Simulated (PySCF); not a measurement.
**AlFH (SMILES [F][AlH]): UCAM-B3LYP/6-31G(d) (density fitting with def2-universal-jkfit, spherical functions, max memory mb 1860)**

Wanted: a geometry optimisation of AlFH. The job is set up through a Python script.

Program for the calculation: PySCF 2.14.0.

## (1) The molecule

AlFH has 3 atoms, charge 0, and is taken as a doublet. As SMILES, `[F][AlH]`. The coordinates come from a PBE0-D4/def2-TZVP relaxation. The run starts from this shape.

Bond lengths: F1–Al2 1.656 Å, Al2–H3 1.607 Å. Angles: F1–Al2–H3 115.5°.

## (2) A geometry optimisation at UCAM-B3LYP/6-31G(d) (density fitting with def2-universal-jkfit, spherical functions, max memory mb 1860)

File run.py:

```python
from pyscf import gto, dft
from pyscf.geomopt.geometric_solver import kernel as optimise

molecule = gto.Mole()
molecule.atom = 'F 0.907100 0.893200 0.585600; Al -0.432500 0.318000 -0.199500; H -0.485400 -1.276100 -0.399300'
molecule.spin = 1
molecule.verbose = 3
molecule.max_memory = 1860
molecule.basis = '6-31g*'
molecule.build()

ks = dft.UKS(molecule)
ks.xc = 'cam-b3lyp'
ks = ks.density_fit(auxbasis='def2-universal-jkfit')
ks.grids.level = 4
ks.conv_tol = 1e-10
converged, mol_eq = optimise(ks, maxsteps=60, convergence_set='GAU_TIGHT')
print('converged:', converged)
print(mol_eq.tostring())

ks.reset(mol_eq)
molecule = mol_eq
ks.kernel()
if not ks.converged:
    ks = ks.newton().run(ks.mo_coeff, ks.mo_occ)
etot = ks.e_tot
print('Final energy', etot)
```

Run with:

```sh
OMP_NUM_THREADS=1 python run.py
```

The program printed:

```text
convergence_set           GAU_TIGHT
maxiter                   60
----------------------------------------------------------
Custom engine selected.
Bonds will be generated from interatomic distances less than 1.20 times sum of covalent radii
9 internal coordinates being used (instead of 9 Cartesians)
Internal coordinate system (atoms numbered from 1):
Distance 1-2
Distance 2-3
Angle 1-2-3
Translation-X 1-3
Translation-Y 1-3
Translation-Z 1-3
Rotation-A 1-3
Rotation-B 1-3
Rotation-C 1-3
> ===== Optimization Info: ====
> Job type: Energy minimization
> Maximum number of optimization cycles: 60
> Initial / maximum trust radius (Angstrom): 0.100 / 0.300
> Convergence Criteria:
> Will converge when all 5 criteria are reached:
>  |Delta-E| < 1.00e-06
>  RMS-Grad  < 1.00e-05
>  Max-Grad  < 1.50e-05
>  RMS-Disp  < 4.00e-05
>  Max-Disp  < 6.00e-05
> === End Optimization Info ===

Geometry optimization cycle 1
Cartesian coordinates (Angstrom)
 Atom        New coordinates             dX        dY        dZ
   F   0.907100   0.893200   0.585600    0.000000  0.000000  0.000000
  Al  -0.432500   0.318000  -0.199500    0.000000  0.000000  0.000000
   H  -0.485400  -1.276100  -0.399300    0.000000  0.000000  0.000000

WARN: Mole.unit (angstrom) is changed to Bohr

WARN: HOMO -0.153993474401918 >= LUMO -0.153993474401916

converged SCF energy = -342.845376986024  <S^2> = 0.75385608  2S+1 = 2.0038524
[... 50 lines left out ...]
converged SCF energy = -342.845383757303  <S^2> = 0.75393111  2S+1 = 2.0039273
[... 68 lines left out ...]
converged SCF energy = -342.84538373405  <S^2> = 0.75392905  2S+1 = 2.0039252
[... 67 lines left out ...]
converged SCF energy = -342.845383805682  <S^2> = 0.75392752  2S+1 = 2.0039237
[... 68 lines left out ...]
converged SCF energy = -342.845383793654  <S^2> = 0.75392772  2S+1 = 2.0039239
[... 67 lines left out ...]
converged SCF energy = -342.845383795654  <S^2> = 0.75392783  2S+1 = 2.003924
[... 67 lines left out ...]
converged SCF energy = -342.845383795835  <S^2> = 0.75392786  2S+1 = 2.003924
[... 67 lines left out ...]
converged SCF energy = -342.845383795847  <S^2> = 0.75392788  2S+1 = 2.003924
[... 67 lines left out ...]
converged SCF energy = -342.845383795798  <S^2> = 0.75392789  2S+1 = 2.003924
[... 67 lines left out ...]
converged SCF energy = -342.845383795588  <S^2> = 0.75392791  2S+1 = 2.0039241
[... 10 lines left out ...]
Geometry optimization cycle 37
Cartesian coordinates (Angstrom)
 Atom        New coordinates             dX        dY        dZ
   F   0.923613   0.888723   0.598463    0.000005 -0.000003  0.000004
  Al  -0.419571   0.325271  -0.190269    0.000004  0.000001  0.000003
   H  -0.486559  -1.272283  -0.400698   -0.000010  0.000002 -0.000007
converged SCF energy = -342.845383795513  <S^2> = 0.75392791  2S+1 = 2.0039241
--------------- DFUKS_Scanner gradients ---------------
         x                y                z
0 F    -0.0000181658     0.0000162358    -0.0000196530
1 Al    -0.0000188818    -0.0000126449    -0.0000114705
2 H    -0.0000025558     0.0000004206    -0.0000014230
----------------------------------------------
cycle 37: E = -342.845383796  dE = 7.49196e-11  norm(grad) = 4.04545e-05
Step   36 : Displace = 4.089e-06/4.562e-06 (rms/max) Trust = 4.000e-06 (=) Grad = 9.803e-06/1.309e-05 (rms/max) E (change) = -342.8453837955 (+7.492e-11) Quality = -0.164
Hessian Eigenvalues: 2.39563e-02 5.00000e-02 5.00000e-02 ... 1.30638e-01 2.63238e-01 4.25842e-01
Converged! =D

converged: True
F           0.92361286        0.88872305        0.59846270
Al         -0.41957120        0.32527066       -0.19026908
H          -0.48655876       -1.27228311       -0.40069787

WARN: HOMO -0.154069516537056 >= LUMO -0.154069516537055

converged SCF energy = -342.845383795513  <S^2> = 0.75392794  2S+1 = 2.0039241
Final energy -342.8453837955126
```

Wall time 76 s (1 thread of Arm Neoverse V2, shared host); peak memory 0.42 GiB.

Step by step:

```
step  energy from the first frame kept (eV)  largest force (eV/Å)
   0                                 0.0000                0.0633
   2                                -0.0002                0.0014
   4                                -0.0002                0.0045
   6                                -0.0002                0.0035
   8                                -0.0002                0.0025
  10                                -0.0002                0.0019
  12                                -0.0002                0.0021
  14                                -0.0002                0.0018
  16                                -0.0002                0.0017
  18                                -0.0002                0.0016
  20                                -0.0002                0.0016
  22                                -0.0002                0.0015
  24                                -0.0002                0.0015
  26                                -0.0002                0.0015
  28                                -0.0002                0.0015
  30                                -0.0002                0.0016
  32                                -0.0002                0.0016
  34                                -0.0002                0.0016
  36                                -0.0002                0.0016
```

After the run. Bond lengths: F1–Al2 1.656 Å, Al2–H3 1.613 Å. Angles: F1–Al2–H3 115.6°.

## (3) Summary of results

Level: UCAM-B3LYP/6-31G* (density fitting with def2-universal-jkfit, spherical functions, max memory mb 1860).

| quantity | value |
| --- | --- |
| total energy at the end | -342.84538 Eh |
| dipole moment | 1.49 D |
| HOMO energy (highest over α and β) | -7.15 eV |
| LUMO energy (lowest over α and β) | -1.67 eV |
| ⟨S²⟩ | 0.754 |

What this shows: At the final geometry: Bond lengths: F1–Al2 1.656 Å, Al2–H3 1.613 Å. Angles: F1–Al2–H3 115.6°. The optimisation took 36 steps and changed the energy by -0.000 eV. Mulliken charges run from -0.45 on F1 to +0.55 on Al2; they depend strongly on the basis.
